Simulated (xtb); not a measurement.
# C3H5ClF (SMILES CC[C](F)Cl) at GFN1-xTB

Wanted: a structure relaxation of C3H5ClF. 

The calculation is run with xtb 6.7.1 later snapshot.

1 further run of the same task is left out (set aside as unsound or not needed).

## 1. The structure to begin with

The species is C3H5ClF (10 atoms), meant as a doublet with charge 0. As SMILES, `CC[C](F)Cl`. All atoms were displaced at random from a relaxed shape. The run starts from this shape.

Bond lengths: C1–C2 1.451 Å, C2–C3 1.458 Å, C3–F4 1.290 Å, C3–Cl5 1.725 Å, C1–H6 1.273 Å, C1–H7 1.121 Å, C1–H8 1.052 Å, C2–H9 1.042 Å, C2–H10 1.277 Å. Some angles: C1–C2–C3 118.5°, C2–C3–F4 111.2°, C2–C3–Cl5 127.7°, F4–C3–Cl5 112.6°, C1–C2–H9 109.8°, C1–C2–H10 102.6°, C3–C2–H9 114.7°, C3–C2–H10 106.0°, C2–C1–H6 109.7°, C2–C1–H7 118.4°.

## 2. A geometry optimisation at GFN1-xTB

File xtb.inp:

```
$opt
   hessian=lindh-d2
$end
```

File geom.xyz:

```xyz
10
start
C      0.08482000    -0.81570000     0.87166000
C     -0.08924000     0.44483000     0.17543000
C     -0.06782000     0.44433000    -1.28237000
F     -0.99323000    -0.31564000    -1.76253000
Cl     0.32189000     1.75637000    -2.33227000
H      1.14159000    -1.39198000     0.45779000
H      0.23632000    -0.79471000     1.98203000
H     -0.63416000    -1.54333000     0.62694000
H     -0.87875000     0.97642000     0.59901000
H      0.93778000     1.10980000     0.54273000
```

Launch:

```
$ xtb geom.xyz --gfn 1 --uhf 1 --input xtb.inp -o tight -P 1 > xtb.out
```

Standard output:

```text
* xtb version 6.7.1
   ID    Z sym.   atoms
    1    6 C      1-3
    2    9 F      4
    3   17 Cl     5
    4    1 H      6-10

           -------------------------------------------------
          |                Calculation Setup                |
           -------------------------------------------------

          program call               : xtb geom.xyz --gfn 1 --uhf 1 --input xtb.inp -o tight -P 1
          coordinate file            : geom.xyz
          omp threads                :                     1

           -------------------------------------------------
          |                 G F N 1 - x T B                 |
           -------------------------------------------------

      * Hamiltonian:
        H0-scaling (s, p, d)           1.850000    2.250000    2.000000
        zeta-weighting                 0.000000
      * Dispersion:
        s8                             2.400000
        a1                             0.630000
        a2                             5.000000
        s9                             0.000000
      * Repulsion:
        kExp                           1.500000
        rExp                           1.000000
      * Coulomb:
        alpha                          2.000000
        third order                    atomic
        anisotropic                    false
      * Halogen bond correction:
        rad-scale                      1.300000
        damping                        0.440000

          ...................................................
          :                      SETUP                      :
          :.................................................:
          :  # basis functions                  36          :
          :  # atomic orbitals                  35          :
          :  # shells                           21          :
          :  # electrons                        31          :
          :  # halogen bonds                     0          :
          :  max. iterations                   250          :
          :  Hamiltonian                  GFN1-xTB          :
          :  restarted?                      false          :
          :  GBSA solvation                  false          :
          :  PC potential                    false          :
          :  electronic temp.          300.0000000     K    :
          :  accuracy                    1.0000000          :
          :  -> integral cutoff          0.2500000E+02      :
          :  -> integral neglect         0.1000000E-07      :
          :  -> SCF convergence          0.1000000E-05 Eh   :
          :  -> wf. convergence          0.2000000E-04 e    :
          :  Broyden damping             0.4000000          :
          :  net charge                          0          :
          :  unpaired electrons                  1          :
          ...................................................

 iter      E             dE          RMSdq      gap      omega  full diag
   1    -18.4178497 -0.184178E+02  0.728E+00    3.30       0.0  T
   2    -18.4516258 -0.337762E-01  0.455E+00    4.10       1.0  T
   3    -18.4520356 -0.409758E-03  0.717E-01    3.93       1.0  T
[... 6 lines of this table left out ...]
  10    -18.4525322 -0.636646E-11  0.103E-05    3.98    3055.4  T

   *** convergence criteria satisfied after 10 iterations ***

         #    Occupation            Energy/Eh            Energy/eV
      -------------------------------------------------------------
         1        2.0000           -0.9200378             -25.0355
       ...           ...                  ...                  ...
        10        2.0000           -0.5437520             -14.7962
        11        2.0000           -0.5151796             -14.0188
        12        2.0000           -0.4931548             -13.4194
[... 8 lines of this table left out ...]
        21                         -0.0748083              -2.0356
       ...                                ...                  ...
        35                          0.4461094              12.1393
      -------------------------------------------------------------
                  HL-Gap            0.1461538 Eh            3.9770 eV
             Fermi-level           -0.3357333 Eh           -9.1358 eV

 SCC (total)                   0 d,  0 h,  0 min,  0.011 sec
 SCC setup                      ...        0 min,  0.000 sec (  0.961%)
 Dispersion                     ...        0 min,  0.000 sec (  0.402%)
 classical contributions        ...        0 min,  0.000 sec (  0.097%)
 integral evaluation            ...        0 min,  0.002 sec ( 21.348%)
 iterations                     ...        0 min,  0.004 sec ( 33.131%)
 molecular gradient             ...        0 min,  0.004 sec ( 41.947%)
 printout                       ...        0 min,  0.000 sec (  1.963%)

[... 3 lines left out ...]
         :: total energy             -18.324892341593 Eh    ::
[... 31 lines left out ...]
          :   energy convergence         0.1000000E-05 Eh   :
          :   grad. convergence          0.8000000E-03 Eh/α :
[... 26 lines left out ...]
 * total energy  :   -18.3248923 Eh     change       -0.4867218E-12 Eh
[... 18 lines left out ...]
 * total energy  :   -18.3639996 Eh     change       -0.3910725E-01 Eh
[... 18 lines left out ...]
 * total energy  :   -18.3675183 Eh     change       -0.3518695E-02 Eh
[... 18 lines left out ...]
 * total energy  :   -18.3693414 Eh     change       -0.1823074E-02 Eh
[... 17 lines left out ...]
 * total energy  :   -18.3694581 Eh     change       -0.1167482E-03 Eh
[... 17 lines left out ...]
 * total energy  :   -18.3694914 Eh     change       -0.3329256E-04 Eh
[... 16 lines left out ...]
 * total energy  :   -18.3694977 Eh     change       -0.6294812E-05 Eh
[... 16 lines left out ...]
 * total energy  :   -18.3695002 Eh     change       -0.2477504E-05 Eh
[... 16 lines left out ...]
 * total energy  :   -18.3695016 Eh     change       -0.1413443E-05 Eh
[... 15 lines left out ...]
 * total energy  :   -18.3695024 Eh     change       -0.8543764E-06 Eh
[... 4 lines left out ...]
   *** GEOMETRY OPTIMIZATION CONVERGED AFTER 10 ITERATIONS ***
[... 2 lines left out ...]
 total energy gain   :        -0.0446101 Eh      -27.9933 kcal/mol
[... 15 lines left out ...]
 final structure:
[... 33 lines left out ...]
          |                Final Singlepoint                |
[... 19 lines left out ...]
          :  -> SCF convergence          0.1000000E-05 Eh   :
          :  -> wf. convergence          0.2000000E-04 e    :
[... 5 lines left out ...]
 iter      E             dE          RMSdq      gap      omega  full diag
   1    -18.4952627 -0.184953E+02  0.676E-06    4.50       0.0  T
   2    -18.4952627 -0.131450E-12  0.293E-06    4.50   10803.8  T
   3    -18.4952627 -0.319744E-13  0.490E-07    4.50   64513.7  T

   *** convergence criteria satisfied after 3 iterations ***

         #    Occupation            Energy/Eh            Energy/eV
      -------------------------------------------------------------
         1        2.0000           -0.9249931             -25.1703
       ...           ...                  ...                  ...
        10        2.0000           -0.5353277             -14.5670
        11        2.0000           -0.5152640             -14.0210
        12        2.0000           -0.5002362             -13.6121
[... 8 lines of this table left out ...]
        21                         -0.0736213              -2.0033
       ...                                ...                  ...
        35                          0.4376217              11.9083
      -------------------------------------------------------------
                  HL-Gap            0.1653847 Eh            4.5003 eV
             Fermi-level           -0.3376259 Eh           -9.1873 eV

 SCC (total)                   0 d,  0 h,  0 min,  0.008 sec
 SCC setup                      ...        0 min,  0.000 sec (  0.887%)
 Dispersion                     ...        0 min,  0.000 sec (  0.306%)
 classical contributions        ...        0 min,  0.000 sec (  0.121%)
 integral evaluation            ...        0 min,  0.002 sec ( 27.852%)
 iterations                     ...        0 min,  0.001 sec ( 11.923%)
 molecular gradient             ...        0 min,  0.004 sec ( 56.529%)
 printout                       ...        0 min,  0.000 sec (  2.185%)

         :::::::::::::::::::::::::::::::::::::::::::::::::::::
         ::                     SUMMARY                     ::
         :::::::::::::::::::::::::::::::::::::::::::::::::::::
         :: total energy             -18.369502438240 Eh    ::
         :: gradient norm              0.000345358287 Eh/a0 ::
         :: HOMO-LUMO gap              4.500347157095 eV    ::
         ::.................................................::
         :: SCC energy               -18.495262690144 Eh    ::
         :: -> electrostatic           0.016499983754 Eh    ::
         :: repulsion energy           0.128844492410 Eh    ::
         :: dispersion energy         -0.003084240507 Eh    ::
         :: halogen bond corr.         0.000000000000 Eh    ::
         :: add. restraining           0.000000000000 Eh    ::
         :: total charge              -0.000000000000 e     ::
         :::::::::::::::::::::::::::::::::::::::::::::::::::::

           -------------------------------------------------
          |                Property Printout                |
           -------------------------------------------------

    * Orbital Energies and Occupations

         #    Occupation            Energy/Eh            Energy/eV
      -------------------------------------------------------------
         1        2.0000           -0.9249931             -25.1703
       ...           ...                  ...                  ...
         4        2.0000           -0.6438842             -17.5210
         5        2.0000           -0.6226820             -16.9440
         6        2.0000           -0.5903161             -16.0633
[... 20 lines of this table left out ...]
        27                          0.0547991               1.4912
       ...                                ...                  ...
        35                          0.4376217              11.9083
      -------------------------------------------------------------
                  HL-Gap            0.1653847 Eh            4.5003 eV
             Fermi-level           -0.3376259 Eh           -9.1873 eV

  Mulliken/CM5 charges         n(s)   n(p)   n(d)
     1     -0.07934 -0.22909   1.007  3.072  0.000
     2     -0.05111 -0.15390   1.032  3.019  0.000
     3      0.23924  0.24836   1.105  2.656  0.000
[... 6 lines of this table left out ...]
    10      0.03483  0.09076   0.965  0.000  0.000

Wiberg/Mayer (AO) data.
largest (>0.10) Wiberg bond orders for each atom

 ---------------------------------------------------------------------------
     #   Z sym  total        # sym  WBO       # sym  WBO       # sym  WBO
 ---------------------------------------------------------------------------
     1   6      3.995 --     2      1.003     6      0.988     7      0.988
                             8      0.987
     2   6      3.996 --     3      1.034     1      1.003    10      0.976
                             9      0.946
     3   6      3.272 --     5      1.167     2      1.034     4      1.011
     4   9      1.113 --     3      1.011
     5  17      1.278 --     3      1.167
[... 4 lines of this table left out ...]
    10   1      1.016 --     2      0.976
 ---------------------------------------------------------------------------

Topologies differ in total number of bonds
Writing topology from bond orders to xtbtopo.mol

 dipole moment from electron density (au)
     X       Y       Z
   0.2243   0.1582   0.7242  total (Debye):    1.968

           -------------------------------------------------
          |                Geometry Summary                 |
           -------------------------------------------------

      molecular mass/u    :       95.5232522
   center of mass at/Å    :       -0.0665470       0.5656967      -1.1639963
  moments of inertia/u·Å² :        0.6416304E+02   0.2122927E+03   0.2626048E+03
rotational constants/cm⁻¹ :        0.2627312E+00   0.7940748E-01   0.6419393E-01

 * 7 selected distances

     #   Z          #   Z                                           value/Å
     1   6          2   6                                         1.5313827
     3   6          5  17                                         1.6974222 (max)
     1   6          6   1                                         1.0899655
     1   6          7   1                                         1.0895415 (min)
     1   6          8   1                                         1.0897162
     2   6          9   1                                         1.0996002
     2   6         10   1                                         1.0923127

 * 3 distinct bonds (by element types)

   Z      Z             #   av. dist./Å        max./Å        min./Å
   1 H    6 C           5     1.0922272     1.0996002     1.0895415
   6 C    6 C           1     1.5313827     1.5313827     1.5313827
   6 C   17 Cl          1     1.6974222     1.6974222     1.6974222

optimized geometry written to: xtbopt.xyz

           -------------------------------------------------
          | TOTAL ENERGY              -18.369502438240 Eh   |
          | GRADIENT NORM               0.000345358287 Eh/α |
          | HOMO-LUMO GAP               4.500347157095 eV   |
           -------------------------------------------------

------------------------------------------------------------------------
------------------------------------------------------------------------
 total:
 * wall-time:     0 d,  0 h,  0 min,  0.114 sec
 *  cpu-time:     0 d,  0 h,  0 min,  0.114 sec
 * ratio c/w:     1.000 speedup
 SCF:
 * wall-time:     0 d,  0 h,  0 min,  0.011 sec
 *  cpu-time:     0 d,  0 h,  0 min,  0.011 sec
 * ratio c/w:     1.000 speedup
 ANC optimizer:
 * wall-time:     0 d,  0 h,  0 min,  0.096 sec
 *  cpu-time:     0 d,  0 h,  0 min,  0.096 sec
 * ratio c/w:     1.000 speedup
```

Standard error:

```text
normal termination of xtb
```

Run time: 0.13 s. Hardware: 1 thread of Arm Neoverse N1, shared host.

The path in brief:

```tsv
step	energy from the first frame kept (eV)
0	0.0000
1	-1.0642
2	-1.1599
3	-1.2095
4	-1.2127
5	-1.2136
6	-1.2138
7	-1.2138
8	-1.2139
9	-1.2139
```

After the run. Bond lengths: C1–C2 1.531 Å, C2–C3 1.492 Å, C3–F4 1.345 Å, C3–Cl5 1.697 Å, C1–H6 1.090 Å, C1–H7 1.090 Å, C1–H8 1.090 Å, C2–H9 1.100 Å, C2–H10 1.092 Å. Some angles: C1–C2–C3 110.8°, C2–C3–F4 113.4°, C2–C3–Cl5 120.6°, F4–C3–Cl5 113.2°, C1–C2–H9 109.0°, C1–C2–H10 110.5°, C3–C2–H9 109.9°, C3–C2–H10 108.6°, C2–C1–H6 110.3°, C2–C1–H7 110.0°.

## 3. Summary of results

At GFN1-xTB:

| quantity | value |
| --- | --- |
| total energy at the end | -18.36950 Eh |
| dipole moment | 1.97 D |
| HOMO energy (partly filled) | -9.49 eV |
| LUMO energy | -4.99 eV |
| dispersion energy | -8.10 kJ/mol |

In words: At the final geometry: Bond lengths: C1–C2 1.531 Å, C2–C3 1.492 Å, C3–F4 1.345 Å, C3–Cl5 1.697 Å, C1–H6 1.090 Å, C1–H7 1.090 Å, C1–H8 1.090 Å, C2–H9 1.100 Å, C2–H10 1.092 Å. Some angles: C1–C2–C3 110.8°, C2–C3–F4 113.4°, C2–C3–Cl5 120.6°, F4–C3–Cl5 113.2°, C1–C2–H9 109.0°, C1–C2–H10 110.5°, C3–C2–H9 109.9°, C3–C2–H10 108.6°, C2–C1–H6 110.3°, C2–C1–H7 110.0°. The optimisation took 10 steps and changed the energy by -1.214 eV.
